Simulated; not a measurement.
The input, for the program:

```yaml
crystal:
  periodic: [false, false, false]
  atoms:
    - {symbol: Ga, position_ang: [0.000000, 0.000733, 0.275726]}
    - {symbol: Be, position_ang: [0.000000, -0.198099, -2.009539]}
    - {symbol: H, position_ang: [0.000000, 1.720510, -1.105337]}
basis:
  gaussian: {orbitals: cc-pVDZ}
correlation: {active_space: {ras: {orbitals: [3, 0, 28], electrons: 6, max_holes: 3, max_particles: 3}, fixed_orbitals: true}}
```

```sh
$ dft run in.yaml --threads 1 --pin off --events-out ev --progress --plain --max-ram 2393MiB
```

Log:

```
496 factors; integrals over basis functions are off by at most 1.2e-3 eV
mean field evaluation 1: about -52743.5657 eV, gradient 8.2e0 eV
mean field evaluation 2: about -52743.5863 eV, gradient 8.2e0 eV
mean field evaluation 4: about -52744.1756 eV, gradient 9.5e-1 eV
mean field evaluation 8: about -52744.1930 eV, gradient 4.3e-2 eV
mean field -52744.19308899 eV, -1938.3133447223 hartree, gradient 9.1e-6 eV, S^2 0.000000; 0 other end points of the search recorded, 0 dependent functions left out
reference -52744.19308899 eV, -1938.3133447223 hartree; 18, 18 occupied and 28, 28 virtual orbitals, 496 factors
state -52747.59519094 eV, -1938.4383696629 hartree
Total energy: -52747.59519094 eV, -1938.4383696629 hartree
```

Natural occupations: 1.9462 1.9102 1.8349 0.1043 0.0518 0.0397 0.0360 0.0237 0.0137 0.0071 0.0048 0.0040 0.0040 0.0032 0.0031 0.0026 0.0023 0.0017 0.0012 0.0012 0.0010 0.0008 0.0006 0.0004.

Ran on 1 thread of Arm Neoverse V2, shared host: 0.96 s wall, 0.09 GiB peak host memory.
